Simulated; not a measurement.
The input, for the program:

```yaml
crystal:
  periodic: [false, false, false]
  atoms:
    - {symbol: Ge, position_ang: [0.000000, 0.064628, 1.230152]}
    - {symbol: As, position_ang: [0.000000, -0.070415, -1.180173]}
    - {symbol: H, position_ang: [0.000000, -1.317769, 1.946080]}
    - {symbol: H, position_ang: [1.101747, 0.947133, -1.438211]}
    - {symbol: H, position_ang: [-1.101747, 0.947133, -1.438211]}
basis:
  gaussian: {orbitals: def2-TZVPP}
total_charge: 1
magnetization: {spin_polarized: false, initial_magnetization: 1}
correlation: {method: fci, electrons: all}
scf: {lower_state_search: off}
```

```sh
$ dft run in.yaml --threads 1 --pin off --events-out ev --progress --plain --max-ram 2393MiB
```

**Question.** What does the program do with this input?

**Answer.** Out of memory. The input was made wrong on purpose (too large for memory), so the run isn't a sound calculation of what was asked.
```
these checks for a lower state are left out or cut short: stability, starts, cluster_reference, orbital_swaps, neighbouring_geometries, increment
1665 factors; integrals over basis functions are off by at most 1.7e-7 eV
mean field evaluation 1: about -117307.0033 eV, gradient 1.5e1 eV
mean field evaluation 2: about -117307.0048 eV, gradient 1.5e1 eV
mean field evaluation 4: about -117308.3010 eV, gradient 2.6e0 eV
mean field evaluation 8: about -117308.3707 eV, gradient 3.6e-1 eV
mean field evaluation 16: about -117308.3794 eV, gradient 7.9e-6 eV
mean field -117308.37938004 eV, -4311.0034277412 hartree, gradient 7.9e-6 eV, S^2 0.750000; 0 other end points of the search recorded, 0 dependent functions left out
reference -117308.37938004 eV, -4311.0034277412 hartree; 34, 33 occupied and 104, 105 virtual orbitals, 1665 factors
Error: with its determinants' occupation strings, the run needs more than 1.7e10 GiB of memory, and 2.33 GiB are given
refused for memory
```

The run behind this (5 atoms in its input) lasted 19 s of wall time on one thread of Arm Neoverse V1. The host was shared, and the program was a development build.
